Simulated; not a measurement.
System: cubic perovskite KNbO3 (cubic high-temperature phase). Method: PBE (plane waves, PAW).

Numerical settings: plane-wave cutoff 520 eV, 6×6×6 k mesh, perturbation theory, no spin polarisation, scalar-relativistic PAW data made under PBE.

Computed at the level's own relaxed cell.

```
CELL_PARAMETERS angstrom
      4.02646     0.00000     0.00000
      0.00000     4.02646     0.00000
      0.00000     0.00000     4.02646
ATOMIC_POSITIONS crystal
  K  0.00000 0.00000 0.00000
  Nb 0.50000 0.50000 0.50000
  O  0.50000 0.00000 0.50000
  O  0.00000 0.50000 0.50000
  O  0.50000 0.50000 0.00000
```

Harmonic phonon frequencies (cm⁻¹; i marks an imaginary mode; at Γ without the LO shift):

```
q point                                                    frequencies
-------  -------------------------------------------------------------
Γ             243i 243i 243i 0 0 0 180 180 180 250 250 250 465 465 465
X        193i 193i 139 139 157 157 182 243 273 321 321 425 425 445 766
M         146i 151 151 157 159 258 258 320 320 344 388 388 428 432 814
R          152 152 152 172 172 172 338 338 338 374 374 412 412 412 847
```

Imaginary modes appear, so the structure is dynamically unstable at this level.

Note: the run warned that the k mesh is coarse for the response to a field; the relaxation could not lower the start's symmetry, so the cell can be a saddle point above a distorted one; the run finds an imaginary mode (243i cm⁻¹), so the cell is a saddle point at this level.

The program is a first-principles code.
